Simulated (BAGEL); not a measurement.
**C2H7Al (SMILES [CH3][AlH][CH3]): a chain of runs**

We compute the energy (HF/6-31G*), then the energy (NEVPT2(2,2)/6-31G*), then the energy (CASPT2(2,2)/6-31G*) of C2H7Al. 

The calculation is run with BAGEL 1.2.2.

2 further runs of the same task are left out: 2 set aside as unsound or not needed.

## 1. The system as given

C2H7Al has 10 atoms, charge 0, and is taken as a singlet. SMILES: `[CH3][AlH][CH3]`. The Al2–H7 distance was set to 1.834 Å, away from the relaxed value.

Bond lengths: C1–Al2 1.954 Å, Al2–C3 1.954 Å, C1–H4 1.095 Å, C1–H5 1.092 Å, C1–H6 1.096 Å, C3–H8 1.093 Å, C3–H9 1.095 Å, C3–H10 1.096 Å. Some angles: C1–Al2–C3 121.2°, Al2–C1–H4 111.1°, Al2–C1–H5 113.4°, Al2–C1–H6 110.4°, Al2–C3–H8 113.4°, Al2–C3–H9 111.0°, Al2–C3–H10 110.5°, H4–C1–H5 108.0°, H4–C1–H6 106.0°, H5–C1–H6 107.6°.

## 2. A single-point energy at HF/6-31G(d) (density fitting with svp-jkfit, spherical functions) (run 1)

File hf.json:

```json
{ "bagel" : [

{
  "title" : "molecule",
  "basis" : "6-31gs.json",
  "df_basis" : "svp-jkfit",
  "angstrom" : "true",
  "geometry" : [
    { "atom" : "C", "xyz" : [      -1.385469,       0.915048,      -0.611545 ] },
    { "atom" : "Al", "xyz" : [       0.330431,       0.013248,      -0.364645 ] },
    { "atom" : "C", "xyz" : [       0.737531,      -0.957552,       1.281455 ] },
    { "atom" : "H", "xyz" : [      -2.220369,       0.224648,      -0.449445 ] },
    { "atom" : "H", "xyz" : [      -1.503369,       1.359948,      -1.602045 ] },
    { "atom" : "H", "xyz" : [      -1.506669,       1.715148,       0.128155 ] },
    { "atom" : "H", "xyz" : [       1.605700,       0.078800,      -1.681200 ] },
    { "atom" : "H", "xyz" : [      -0.097369,      -0.988552,       1.985755 ] },
    { "atom" : "H", "xyz" : [       1.035531,      -1.989452,       1.066055 ] },
    { "atom" : "H", "xyz" : [       1.589931,      -0.499452,       1.796255 ] }
  ]
},

{ "title" : "hf" },

{ "title" : "print", "file" : "orbitals.molden", "orbitals" : "true" }

]}
```

The basis set 6-31G* is read from a file made from the Basis Set Exchange's data (not shown).

Command:

```console
$ BAGEL_NUM_THREADS=1 BAGEL hf.json > hf.out
```

Output:

```text
* using 1 threads per process

  ===============================================================
  ===============================================================

  *** Geometry ***

  { "atom" : "C", "xyz" : [     -2.618157,      1.729190,     -1.155653 ] },
  { "atom" : "Al", "xyz" : [      0.624424,      0.025035,     -0.689079 ] },
  { "atom" : "C", "xyz" : [      1.393732,     -1.809511,      2.421599 ] },
  { "atom" : "H", "xyz" : [     -4.195889,      0.424523,     -0.849328 ] },
  { "atom" : "H", "xyz" : [     -2.840956,      2.569929,     -3.027426 ] },
  { "atom" : "H", "xyz" : [     -2.847192,      3.241160,      0.242178 ] },
  { "atom" : "H", "xyz" : [      3.034333,      0.148910,     -3.177008 ] },
  { "atom" : "H", "xyz" : [     -0.184001,     -1.868093,      3.752533 ] },
  { "atom" : "H", "xyz" : [      1.956870,     -3.759519,      2.014552 ] },
  { "atom" : "H", "xyz" : [      3.004534,     -0.943827,      3.394430 ] },

  Number of auxiliary basis functions:      404

  Since a DF basis is specified, we compute 2- and 3-index integrals:
    o Being stored without compression. Storage requirement is 0.012 GB

  Number of basis functions:       60
  Number of electrons      :       32

    * METHOD: MOLECULE                             0.15

  *** RHF ***

  === Nuclear Repulsion ===
    95.7163165689

      * DIIS with orbital gradients will be used.

  === RHF iteration (6-31gs.json) ===
      0       -321.57808925          0.01893402           0.03
      1       -321.67758679          0.00740572           0.03
      2       -321.69523318          0.00151040           0.03
      3       -321.69625557          0.00013407           0.03
      4       -321.69626683          0.00002248           0.03
      5       -321.69626716          0.00000536           0.03
      6       -321.69626718          0.00000135           0.03
      7       -321.69626718          0.00000020           0.03
      8       -321.69626718          0.00000006           0.03
      9       -321.69626718          0.00000002           0.03
     10       -321.69626718          0.00000000           0.03
    * SCF iteration converged.

    * Permanent dipole moment:
           (    0.337142,     0.017585,    -0.347550) a.u.

    * METHOD: HF                                   0.40

    * METHOD: PRINT                                0.01

  ===============================================================
```

It took 0.68 s on 1 thread of Arm Neoverse V1, shared host; peak memory 0.15 GiB.

## 3. The energy at NEVPT2(2,2)/6-31G(d) (density fitting with svp-jkfit, spherical functions) (run 2)

File calc.json:

```json
{ "bagel" : [

{
  "title" : "molecule",
  "basis" : "6-31gs.json",
  "df_basis" : "svp-jkfit",
  "angstrom" : "true",
  "geometry" : [
    { "atom" : "C", "xyz" : [      -1.385469,       0.915048,      -0.611545 ] },
    { "atom" : "Al", "xyz" : [       0.330431,       0.013248,      -0.364645 ] },
    { "atom" : "C", "xyz" : [       0.737531,      -0.957552,       1.281455 ] },
    { "atom" : "H", "xyz" : [      -2.220369,       0.224648,      -0.449445 ] },
    { "atom" : "H", "xyz" : [      -1.503369,       1.359948,      -1.602045 ] },
    { "atom" : "H", "xyz" : [      -1.506669,       1.715148,       0.128155 ] },
    { "atom" : "H", "xyz" : [       1.605700,       0.078800,      -1.681200 ] },
    { "atom" : "H", "xyz" : [      -0.097369,      -0.988552,       1.985755 ] },
    { "atom" : "H", "xyz" : [       1.035531,      -1.989452,       1.066055 ] },
    { "atom" : "H", "xyz" : [       1.589931,      -0.499452,       1.796255 ] }
  ]
},

{
  "title" : "hf"
},

{
  "title" : "nevpt2",
  "nstate" : 1,
  "nact" : 2,
  "nclosed" : 15,
  "active" : [16, 20],
  "maxiter" : 200,
  "natocc" : "true",
  "ncore" : 7
},

{
  "title" : "print",
  "file" : "orbitals.molden",
  "orbitals" : "true"
}

]}
```

The basis set 6-31G* is read from a file made from the Basis Set Exchange's data (not shown).

Command:

```console
$ BAGEL_NUM_THREADS=1 BAGEL calc.json > calc.out
```

Output:

```text
* using 1 threads per process

  ===============================================================
  ===============================================================

  *** Geometry ***

  { "atom" : "C", "xyz" : [     -2.618157,      1.729190,     -1.155653 ] },
  { "atom" : "Al", "xyz" : [      0.624424,      0.025035,     -0.689079 ] },
  { "atom" : "C", "xyz" : [      1.393732,     -1.809511,      2.421599 ] },
[... 6 lines of this table left out ...]
  { "atom" : "H", "xyz" : [      3.004534,     -0.943827,      3.394430 ] },

  Number of auxiliary basis functions:      404

  Since a DF basis is specified, we compute 2- and 3-index integrals:
    o Being stored without compression. Storage requirement is 0.012 GB

[... 18 lines left out ...]
    * SCF iteration converged.
[... 1 line left out ...]
    * Permanent dipole moment:
[... 28 lines left out ...]
    * Second-order optimization converged. *

     guess   0:   closed 1.                   open ..

  === FCI iteration ===

      0  0      -321.69593222     6.64e-02      0.00
      1  0      -321.71314794     6.43e-04      0.00
      2  0 *    -321.71315054     5.58e-16      0.00

     * ci vector, state   0, <S^2> = 0.0000
       2.     0.9916907461
       .2    -0.1286447205

  === DF-NEVPT2 calculation ===

    * 3-index integral transformation done
    * assembly done

      NEVPT2 correlation energy:   -0.3009714009      0.06

          (+0)     -0.2837043585
          (+0)'    -0.0014860554
          (+1)     -0.0050678648
          (+1)'    -0.0000000000
          (+2)     -0.0001082395
          (-1)     -0.0075099880
          (-1)'     0.0000000000
          (-2)     -0.0030948947

      NEVPT2 total energy:       -322.0141219379

    * METHOD: NEVPT2                               1.73

    * METHOD: PRINT                                0.01

  ===============================================================
```

Run time: 2.4 s. Hardware: 1 thread of Arm Neoverse V1, shared host; peak memory 0.15 GiB.

## 4. A single-point energy at CASPT2(2,2)/6-31G(d) (density fitting with svp-jkfit, spherical functions) (run 3)

File input.json:

```json
{ "bagel" : [

{
  "title" : "molecule",
  "basis" : "6-31gs.json",
  "df_basis" : "svp-jkfit",
  "angstrom" : "true",
  "geometry" : [
    { "atom" : "C", "xyz" : [   -1.385469,    0.915048,   -0.611545 ] },
    { "atom" : "Al", "xyz" : [    0.330431,    0.013248,   -0.364645 ] },
    { "atom" : "C", "xyz" : [    0.737531,   -0.957552,    1.281455 ] },
    { "atom" : "H", "xyz" : [   -2.220369,    0.224648,   -0.449445 ] },
    { "atom" : "H", "xyz" : [   -1.503369,    1.359948,   -1.602045 ] },
    { "atom" : "H", "xyz" : [   -1.506669,    1.715148,    0.128155 ] },
    { "atom" : "H", "xyz" : [    1.605700,    0.078800,   -1.681200 ] },
    { "atom" : "H", "xyz" : [   -0.097369,   -0.988552,    1.985755 ] },
    { "atom" : "H", "xyz" : [    1.035531,   -1.989452,    1.066055 ] },
    { "atom" : "H", "xyz" : [    1.589931,   -0.499452,    1.796255 ] }
  ]
},
{ "title" : "hf" },
{ "title" : "casscf", "nstate" : 1, "nact" : 2, "nclosed" : 15, "active" : [16, 20], "maxiter" : 200, "natocc" : "true" },
{ "title" : "print", "file" : "orbitals.molden", "orbitals" : "true" },
{ "title" : "smith", "method" : "caspt2", "ms" : "true", "xms" : "true", "sssr" : "true", "shift" : 0.2, "shift_imag" : "true", "ncore" : 7 }

]}
```

The basis set 6-31G* is read from a file made from the Basis Set Exchange's data (not shown).

Command:

```console
$ BAGEL_NUM_THREADS=1 BAGEL input.json > input.out
```

Output:

```text
* using 1 threads per process

  ===============================================================
  ===============================================================

  *** Geometry ***

  { "atom" : "C", "xyz" : [     -2.618157,      1.729190,     -1.155653 ] },
  { "atom" : "Al", "xyz" : [      0.624424,      0.025035,     -0.689079 ] },
  { "atom" : "C", "xyz" : [      1.393732,     -1.809511,      2.421599 ] },
[... 6 lines of this table left out ...]
  { "atom" : "H", "xyz" : [      3.004534,     -0.943827,      3.394430 ] },

  Number of auxiliary basis functions:      404

  Since a DF basis is specified, we compute 2- and 3-index integrals:
    o Being stored without compression. Storage requirement is 0.012 GB

[... 18 lines left out ...]
    * SCF iteration converged.
[... 1 line left out ...]
    * Permanent dipole moment:
[... 27 lines left out ...]
    * Second-order optimization converged. *
[... 9 lines left out ...]
     * ci vector, state   0, <S^2> = 0.0000
[... 16 lines left out ...]
    * Zeroth order energy : state  0       -0.7777379610
[... 4 lines left out ...]
       #      aibj      arbs      arbi      airj      risj      airs      arst      rist         Etot      error   time
[... 2 lines left out ...]
       0  -0.28293  -0.00394  -0.00765  -0.00583  -0.00018  -0.00132  -0.00000  -0.00000   -0.3018567  0.0011346   0.03
       1  -0.28310  -0.00398  -0.00766  -0.00603  -0.00020  -0.00138   0.00000  -0.00000   -0.3023451  0.0002292   0.02
       2  -0.28311  -0.00398  -0.00767  -0.00603  -0.00020  -0.00137  -0.00000  -0.00000   -0.3023595  0.0000542   0.02
       3  -0.28311  -0.00398  -0.00767  -0.00603  -0.00020  -0.00137  -0.00000   0.00000   -0.3023603  0.0000133   0.02
       4  -0.28311  -0.00398  -0.00767  -0.00603  -0.00020  -0.00137   0.00000  -0.00000   -0.3023604  0.0000026   0.03
       5  -0.28311  -0.00398  -0.00767  -0.00603  -0.00020  -0.00137  -0.00000  -0.00000   -0.3023604  0.0000005   0.03

      ------------------------------------------------------------------------------------------------------------------

    * CASPT2 energy : state  0     -322.0173619418
        w/o shift correction       -322.0155109073
        reference weight              0.9000673270

    * METHOD: SMITH                                0.23

  ===============================================================
```

Run time: 2.5 s. Hardware: 1 thread of Arm Neoverse V1, shared host; peak memory 0.15 GiB.

## 5. Results

| quantity | value |
| --- | --- |
| run 1, HF/6-31G*: total energy | -321.69627 Eh |
| run 1, HF/6-31G*: dipole moment | 1.23 D |
| run 1, HF/6-31G*: HOMO energy | -10.46 eV |
| run 1, HF/6-31G*: LUMO energy | 1.78 eV |
| run 1, HF/6-31G*: HOMO–LUMO gap | 12.24 eV |
| run 2, NEVPT2(2,2)/6-31G*: total energy | -322.01412 Eh |
| run 3, CASPT2(2,2)/6-31G*: total energy | -322.01736 Eh |
